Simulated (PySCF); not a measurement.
Choosing a basis for TDDFT

Species: C4H6F2.
SMILES: `C(=C/C(F)F)/C`

TDDFT with PBE0 (PySCF), vertical singlets, core orbitals frozen in the response, spherical d and f functions. The structure is a single PBE0-D3(BJ)/def2-SVP conformer in the gas phase; no vibrational or solvent corrections.

Problem. How do the low singlets change with the basis? Take 6-31G*, def2-SVP, 6-31+G*, def2-SVPD, aug-cc-pVDZ, def2-TZVP and def2-TZVPD.

Solution. 

```tsv
basis	functions	diffuse	S1 (eV)	S2 (eV)	S3 (eV)	S4 (eV)	S5 (eV)	LUMO (eV)	α (au)
6-31G*	96	no	7.35	7.57	8.64	8.85	8.96	0.13	42.5
def2-SVP	114	no	7.25	7.48	8.16	8.73	8.84	-0.17	43.6
6-31+G*	120	yes	6.87	7.12	7.45	7.54	7.81	-0.39	49.4
def2-SVPD	174	yes	7.01	7.40	7.43	7.95	8.35	-0.43	52.4
aug-cc-pVDZ	192	yes	6.59	6.95	7.19	7.35	7.38	-0.46	53.5
def2-TZVP	222	no	7.05	7.39	7.75	8.29	8.63	-0.35	50.1
def2-TZVPD	282	yes	6.82	7.08	7.35	7.57	7.84	-0.44	53.5
```

States are compared by their number. Against the largest diffuse basis here (def2-TZVPD, itself not a converged limit), sets without diffuse functions differ by up to 0.54 eV in S1 and 1.13 eV in S5; the smaller diffuse sets differ by up to 0.23 and 0.51 eV. State by state, the largest deviation of a set without diffuse functions is S1 0.54, S2 0.49, S3 1.29, S4 1.28, S5 1.13 eV. The same number needn't mean the same state in each row. Against def2-TZVPD the polarisability deviates by -21% in 6-31G*, -19% in def2-SVP, -8% in 6-31+G*, -2% in def2-SVPD, 0% in aug-cc-pVDZ, -6% in def2-TZVP. A single + in a Pople set puts diffuse functions on heavy atoms only.

Wall-clock times with 12 atoms in the input: TDDFT PBE0/6-31+G*, 13 s; TDDFT PBE0/6-31G*, 17 s; TDDFT PBE0/def2-SVP, 21 s; TDDFT PBE0/aug-cc-pVDZ, 25 s; TDDFT PBE0/def2-TZVP, 32 s; TDDFT PBE0/def2-TZVPD, 46 s; TDDFT PBE0/def2-SVPD, 65 s. They ran on one thread of Arm Neoverse N1 or Arm Neoverse V1. This isn't a like-for-like benchmark. The hosts were shared with other jobs, which can slow a run.
